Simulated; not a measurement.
Reaction (hydrogenolysis of a C–N bond): `N/C=C/CS` + H₂ → `C=CCS` + NH₃

Computed with an electronic-structure code on PBE0-D4/def2-TZVP structures; ΔE is electronic, products minus reactants. CCSD(T)/CBS adds triple-zeta CCSD(T) − MP2 to the extrapolated MP2 energy (def2 sets, frozen cores). This one scheme is used for every species. Each species was taken in one conformer, which may not be the lowest.

```csv
species,MP2/def2-TZVPP energy (Eh)
`N/C=C/CS`,-570.60256
H₂,-1.16460
`C=CCS`,-515.33534
NH₃,-56.45581
```

Work out ΔE.

ΔE = (-515.33534) + (-56.45581) − (-570.60256) − (-1.16460) = -0.02399 Eh = -63.0 kJ/mol. CCSD(T)/CBS gives -68.4 kJ/mol.

Largest T1 diagnostic among the species: 0.011.

From PBE to PBE0 (25 % exact exchange), in def2-TZVPP and without D4, ΔE moves by −6.2 kJ/mol. The D4 term adds +6.0 kJ/mol with B3LYP and +3.3 kJ/mol with PBE0; it sums over pairs of atoms, weighted by their polarisabilities, and B3LYP, whose exchange is more repulsive, gets the larger term. In def2-TZVPP, CCSD(T) changes the Hartree–Fock value by +13.4 kJ/mol (the triples alone add +4.4 kJ/mol) and MP2 changes it by +19.0 kJ/mol.

B3LYP here is the variant with VWN-RPA as its local correlation; programs differ in this.

Wall-clock times of runs on species here (2 to 12 atoms): PBE0-D4/def2-TZVPP single point (4 runs), 0.05 to 2.8 s each; CCSD(T)/def2-TZVPP single point (4 runs), 0.1 s to 2.9 min each. They ran on 2 to 4 threads of AMD EPYC 7R13 or Arm Neoverse V2 (where recorded). Some hosts were shared with other jobs. The program was a development build.
